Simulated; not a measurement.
# Two structures, one formula

The two ends of one reaction step of CH₃FOS, singlet (PBE0-D4/def2-TZVP).

A:

H1  (-1.231, 0.751, 0.421)
O2  (-0.405, 0.553, -0.968)
C3  (0.572, -0.157, -0.890)
H4  (1.202, -0.358, -1.770)
S5  (1.170, -0.970, 0.527)
H6  (0.200, -0.514, 1.351)
F7  (-1.508, 0.696, 1.329)
(Å)

B:

```xyz
7
angstrom
H -0.8990 0.6493 -0.0568
O -0.4521 0.5765 -0.9341
C 0.5981 -0.1881 -0.8454
H 1.1023 -0.2780 -1.8073
S 1.1747 -0.9591 0.4752
H -0.3649 -0.1724 1.5564
F -1.1590 0.3719 1.6121
```

Program: an electronic-structure code. Basis: def2-TZVPP. Cores are frozen in the correlated methods. B3LYP uses VWN-RPA correlation.

Task: Which structure is lower at CCSD(T), and by how much? (To be estimated.)

Result: By the calculation: A, by 0.041 eV (electronic energy, against the other); a gap this small isn't resolved in one triple-zeta basis. By their contacts, A is a complex of CH₂OS ([O][CH][SH]) + HF and B is a complex of CH₂OS ([OH][CH][S]) + HF.

Task: Do the other methods give the same order? (A judgement: the text doesn't fix the answer.)

Result: The calculation gives: Not all: SPW92, PBE-D4, PBE0-D4, r2SCAN0-D4 give the other order.

```
      method  E(B) − E(A) (eV)
       SPW92            -0.142
      PBE-D4            -0.005
     BLYP-D4             0.061
   r2SCAN-D4             0.006
      B97M-V             0.055
     PBE0-D4            -0.006
    B3LYP-D4             0.049
  r2SCAN0-D4            -0.003
    BHLYP-D4             0.062
CAM-B3LYP-D4             0.044
     wB97X-V             0.064
     wB97M-V             0.013
      B2PLYP             0.043
    PBE-QIDH             0.002
  RPA on PBE             0.057
          HF             0.174
         MP2             0.018
        CCSD             0.074
     CCSD(T)             0.041
```

The T1 diagnostic stays at or below 0.017.

Labels in which every atom is bracketed show which atoms are joined, not bond orders.

For scale, one of the runs: CCSD(T)/def2-TZVPP, 177 basis functions, launched by `dft run in.yaml --threads 2 --pin off --events-out ev --progress --plain --max-ram 4352MiB`. The run took 20 s on 2 CPU threads of an AMD EPYC 9R45 (shared host), with 1.7 GiB of host memory at its peak.
